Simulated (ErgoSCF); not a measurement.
# C4H8O (butyraldehyde): a chain of runs

We compute a single-point energy (singlet C4H8O, UBHLYP/3-21G), then the energy (doublet C2H5, UBHLYP/3-21G), then the energy (doublet C2H3O, UBHLYP/3-21G), then a single-point energy (doublet C2H5, UBHLYP/3-21G), then the energy (doublet C2H3O, UBHLYP/3-21G) of C4H8O and its partners. 

The calculation is run with ErgoSCF 3.8.

1 further run of the same task is left out (set aside as unsound or not needed).

**1. The structure to begin with**

The species is C4H8O (13 atoms), meant as a singlet with charge 0. As SMILES, `CCCC=O`. Geometry: relaxed at PBE0-D4/def2-TZVP. This is one conformer, not always the lowest.

Bond lengths: C1–C2 1.520 Å, C2–C3 1.518 Å, C3–C4 1.499 Å, C4–O5 1.201 Å, C1–H6 1.092 Å, C1–H7 1.094 Å, C1–H8 1.091 Å, C2–H9 1.094 Å, C2–H10 1.094 Å, C3–H11 1.099 Å, C3–H12 1.099 Å, C4–H13 1.113 Å. Some angles: C1–C2–C3 113.0°, C2–C3–C4 115.1°, C3–C4–O5 125.2°, C1–C2–H9 109.7°, C1–C2–H10 109.6°, C3–C2–H9 108.7°, C3–C2–H10 108.7°, C2–C1–H6 111.1°, C2–C1–H7 111.1°, C2–C1–H8 111.1°.

**2. The energy at UBHLYP/3-21G (run 1)**

The input, run.inp:

```
set_nthreads(1)
molecule_inline Angstrom
C     -1.358800     0.247600     0.768800
C      0.157400     0.343500     0.817500
C      0.841700    -0.545800    -0.204400
C      0.730100    -0.083300    -1.626300
O      0.239700     0.954200    -1.979300
H     -1.817000     0.888100     1.525300
H     -1.694400    -0.776900     0.955600
H     -1.740200     0.557700    -0.205500
H      0.513100     0.070500     1.815300
H      0.465500     1.378500     0.645000
H      0.464500    -1.576800    -0.164500
H      1.919000    -0.637400    -0.005700
H      1.164600    -0.781200    -2.376600
EOF
basis = "3-21G"
scf.force_unrestricted = 1
use_6_d_functions = 1
XC.type = "Turbo"
scf.starting_guess_disturbance = 0.1
scf.max_number_of_iterations = 150
tmpdir = "."
scf.output_mulliken_pop = 1
run "BHandHLYP"
```

Started as:

```console
$ ergo < run.inp
```

What it wrote (excerpt; [...] marks lines left out):

```text
[...]
INMA  use_6_d_functions := 1
[...]
INSC Energy   1 =       -139.25899992593
[...]
INDE PURIFICATION CONVERGED after 37 iterations
[...]
INDE PURIFICATION CONVERGED after 41 iterations
[...]
INDE PURIFICATION CONVERGED after 28 iterations
[...]
INDE E(LUMO) - E(HOMO) <=          0.45120752923 =         12.27798241376 eV
[...]
INSC Energy  22 =       -231.03267453427  ( diff     -0.000000000003524 )
[...]
RESC CONVERGED after  22 iterations.
RESC FINAL ENERGY:       -231.03267453427
RESC FINAL <S2> =          0.00000000000
[...]
INSC SCF: dipole_moment_x [atomic units] =       0.37658112
INSC SCF: dipole_moment_y [atomic units] =      -0.78032568
INSC SCF: dipole_moment_z [atomic units] =       0.46722783
[...]
```

It took 23 s on 1 thread of Arm Neoverse V1, shared host; peak memory 0.26 GiB.

**3. C2H5, same level (run 2)**

The input, input.ego:

```
set_nthreads(1)
molecule_inline Angstrom
C       -1.358800       0.247600       0.768800
C        0.157400       0.343500       0.817500
H       -1.817000       0.888100       1.525300
H       -1.694400      -0.776900       0.955600
H       -1.740200       0.557700      -0.205500
H        0.513100       0.070500       1.815300
H        0.465500       1.378500       0.645000
EOF
scf.max_number_of_iterations = 150
tmpdir = "."
use_6_d_functions = 1
spin_polarization = 1
XC.type = "Turbo"
scf.starting_guess_disturbance = 0.1
scf.output_mulliken_pop = 1
basis = "3-21G"
run "BHandHLYP"
```

Started as:

```console
$ ergo < input.ego
```

What it wrote (excerpt; [...] marks lines left out):

```text
[...]
INMA  use_6_d_functions := 1
[...]
INSC Energy   1 =        -44.15938749601
[...]
INDE PURIFICATION CONVERGED after 27 iterations
[...]
INDE PURIFICATION CONVERGED after 32 iterations
[...]
INDE PURIFICATION CONVERGED after 24 iterations
[...]
INDE E(LUMO) - E(HOMO) <=          0.43388064303 =         11.80649381845 eV
[...]
INSC Energy  13 =        -78.65751729568  ( diff     -0.000000000002359 )
[...]
RESC CONVERGED after  13 iterations.
RESC FINAL ENERGY:        -78.65751729568
RESC FINAL <S2> =          0.75324744534
[...]
INSC SCF: dipole_moment_x [atomic units] =      -0.18724575
INSC SCF: dipole_moment_y [atomic units] =       0.16142709
INSC SCF: dipole_moment_z [atomic units] =       0.18787644
[...]
```

It took 2.2 s on 1 thread of Arm Neoverse V1, shared host; peak memory 0.26 GiB.

**4. C2H3O, same level (run 3)**

The input, ergo.in:

```
set_nthreads(1)
molecule_inline Angstrom
C  0.841700 -0.545800 -0.204400
C  0.730100 -0.083300 -1.626300
O  0.239700 0.954200 -1.979300
H  0.464500 -1.576800 -0.164500
H  1.919000 -0.637400 -0.005700
H  1.164600 -0.781200 -2.376600
EOF
scf.max_number_of_iterations = 150
scf.output_mulliken_pop = 1
scf.starting_guess_disturbance = 0.1
spin_polarization = 1
XC.type = "Turbo"
use_6_d_functions = 1
tmpdir = "."
basis = "3-21G"
charge = 0
run "BHandHLYP"
```

Started as:

```console
$ ergo < ergo.in
```

What it wrote (excerpt; [...] marks lines left out):

```text
[...]
INMA  use_6_d_functions := 1
[...]
INSC Energy   1 =        -90.70590813228
[...]
INDE PURIFICATION CONVERGED after 32 iterations
[...]
INDE PURIFICATION CONVERGED after 33 iterations
[...]
INDE PURIFICATION CONVERGED after 28 iterations
[...]
INDE E(LUMO) - E(HOMO) <=          0.34757458559 =          9.45798634286 eV
[...]
INSC Energy  21 =       -152.19016606567  ( diff     -0.000000000014921 )
[...]
RESC CONVERGED after  21 iterations.
RESC FINAL ENERGY:       -152.19016606567
RESC FINAL <S2> =          0.75308217352
[...]
INSC SCF: dipole_moment_x [atomic units] =       0.54215984
INSC SCF: dipole_moment_y [atomic units] =      -1.01734093
INSC SCF: dipole_moment_z [atomic units] =       0.20974388
[...]
```

Run time: 4.8 s. Hardware: 1 thread of Arm Neoverse V1, shared host; peak memory 0.26 GiB.

**5. C2H5 among ghost functions (run 4)**

The input, ergo.in:

```
set_nthreads(1)
molecule_inline Angstrom
C  -1.358800 0.247600 0.768800
C  0.157400 0.343500 0.817500
H  -1.817000 0.888100 1.525300
H  -1.694400 -0.776900 0.955600
H  -1.740200 0.557700 -0.205500
H  0.513100 0.070500 1.815300
H  0.465500 1.378500 0.645000
EOF
ghost_inline Angstrom
C      0.841700    -0.545800    -0.204400
C      0.730100    -0.083300    -1.626300
O      0.239700     0.954200    -1.979300
H      0.464500    -1.576800    -0.164500
H      1.919000    -0.637400    -0.005700
H      1.164600    -0.781200    -2.376600
EOF
ghost_basis = "3-21G"
tmpdir = "."
XC.type = "Turbo"
spin_polarization = 1
use_6_d_functions = 1
basis = "3-21G"
scf.max_number_of_iterations = 150
scf.output_mulliken_pop = 1
scf.starting_guess_disturbance = 0.1
run "BHandHLYP"
```

Started as:

```console
$ ergo < ergo.in
```

What it wrote (excerpt; [...] marks lines left out):

```text
[...]
INMA  use_6_d_functions := 1
[...]
INSC Energy   1 =         21.40602238678
[...]
INDE PURIFICATION CONVERGED after 33 iterations
[...]
INDE PURIFICATION CONVERGED after 44 iterations
[...]
INDE PURIFICATION CONVERGED after 31 iterations
[...]
INDE E(LUMO) - E(HOMO) <=          0.41441325923 =         11.27675931615 eV
[...]
INSC Energy  14 =        -78.66279199157  ( diff     -0.000000000001251 )
[...]
RESC CONVERGED after  14 iterations.
RESC FINAL ENERGY:        -78.66279199157
RESC FINAL <S2> =          0.75339387865
[...]
INSC SCF: dipole_moment_x [atomic units] =      -0.22204633
INSC SCF: dipole_moment_y [atomic units] =       0.17795893
INSC SCF: dipole_moment_z [atomic units] =       0.21304730
ERMA Exception (char*) caught in es_run: 'Error in get_mulliken_charges: all basis functions are not centered on atoms.'
```

The script printed:

```text
Exception (char*) caught in es_run: 'Error in get_mulliken_charges: all basis functions are not centered on atoms.'
Inline main molecule with 7 atoms.
Inline ghost molecule with 6 atoms.
Releasing old simple primitive list
```

Wall time 12 s (1 thread of Arm Neoverse V1, shared host); peak memory 0.26 GiB.

**6. C2H3O among ghost functions, same level (run 5)**

The input, input.ego:

```
set_nthreads("env")
molecule_inline Angstrom
C  0.841700 -0.545800 -0.204400
C  0.730100 -0.083300 -1.626300
O  0.239700 0.954200 -1.979300
H  0.464500 -1.576800 -0.164500
H  1.919000 -0.637400 -0.005700
H  1.164600 -0.781200 -2.376600
EOF
ghost_inline Angstrom
C  -1.358800 0.247600 0.768800
C  0.157400 0.343500 0.817500
H  -1.817000 0.888100 1.525300
H  -1.694400 -0.776900 0.955600
H  -1.740200 0.557700 -0.205500
H  0.513100 0.070500 1.815300
H  0.465500 1.378500 0.645000
EOF
ghost_basis = "3-21G"
scf.max_number_of_iterations = 150
tmpdir = "."
scf.output_mulliken_pop = 1
use_6_d_functions = 1
spin_polarization = 1
basis = "3-21G"
scf.starting_guess_disturbance = 0.1
XC.type = "Turbo"
run "BHandHLYP"
```

Started as:

```console
$ ergo < input.ego
```

What it wrote (excerpt; [...] marks lines left out):

```text
[...]
INMA  use_6_d_functions := 1
[...]
INSC Energy   1 =        -22.84171022027
[...]
INDE PURIFICATION CONVERGED after 33 iterations
[...]
INDE PURIFICATION CONVERGED after 31 iterations
[...]
INDE PURIFICATION CONVERGED after 34 iterations
[...]
INDE E(LUMO) - E(HOMO) <=          0.38582068340 =         10.49871568785 eV
[...]
INSC Energy  21 =       -152.20036341998  ( diff     -0.000000000028507 )
[...]
RESC CONVERGED after  21 iterations.
RESC FINAL ENERGY:       -152.20036341998
RESC FINAL <S2> =          0.75318727263
[...]
INSC SCF: dipole_moment_x [atomic units] =       0.57621851
INSC SCF: dipole_moment_y [atomic units] =      -1.03700698
INSC SCF: dipole_moment_z [atomic units] =       0.16548946
ERMA Exception (char*) caught in es_run: 'Error in get_mulliken_charges: all basis functions are not centered on atoms.'
```

Standard output:

```text
Exception (char*) caught in es_run: 'Error in get_mulliken_charges: all basis functions are not centered on atoms.'
Inline main molecule with 6 atoms.
Inline ghost molecule with 7 atoms.
Releasing old simple primitive list
```

Wall time 18 s (1 thread of Arm Neoverse V1, shared host); peak memory 0.26 GiB.

**7. What came out**

```
                                                                                                                 quantity          value
                                                                                                    singlet: total energy  -231.03267 Eh
                                                                                                   singlet: dipole moment         2.50 D
                                                                                                       C2H5: total energy   -78.65752 Eh
                                                                                                      C2H5: dipole moment         0.79 D
                                                                                                               C2H5: ⟨S²⟩          0.753
                                                                                                      C2H3O: total energy  -152.19017 Eh
                                                                                                     C2H3O: dipole moment         2.98 D
                                                                                                              C2H3O: ⟨S²⟩          0.753
                                                                                 C2H5 among ghost functions: total energy   -78.66279 Eh
                                                                                C2H5 among ghost functions: dipole moment         0.90 D
                                                                                         C2H5 among ghost functions: ⟨S²⟩          0.753
                                                                                C2H3O among ghost functions: total energy  -152.20036 Eh
                                                                               C2H3O among ghost functions: dipole moment         3.04 D
                                                                                        C2H3O among ghost functions: ⟨S²⟩          0.753
              interaction energy of the rigid parts C2H5 and C2H3O (parts in their own basis; closest atoms 1.52 Å apart)      -5.034 eV
interaction energy of the rigid parts C2H5 and C2H3O (parts in the whole basis, counterpoise; closest atoms 1.52 Å apart)      -4.613 eV
```

In words: The interaction energy of the rigid parts C2H5 and C2H3O (parts in their own basis; closest atoms 1.52 Å apart) is −5.03 eV (−116 kcal/mol): the parts attract. Without counterpoise this holds the superposition error of the basis. The interaction energy of the rigid parts C2H5 and C2H3O (parts in the whole basis, counterpoise; closest atoms 1.52 Å apart) is −4.61 eV (−106 kcal/mol): the parts attract. The basis-set superposition error is 40.6 kJ/mol. Mulliken charges (singlet) run from -0.58 on C1 to +0.31 on C4; they depend strongly on the basis.
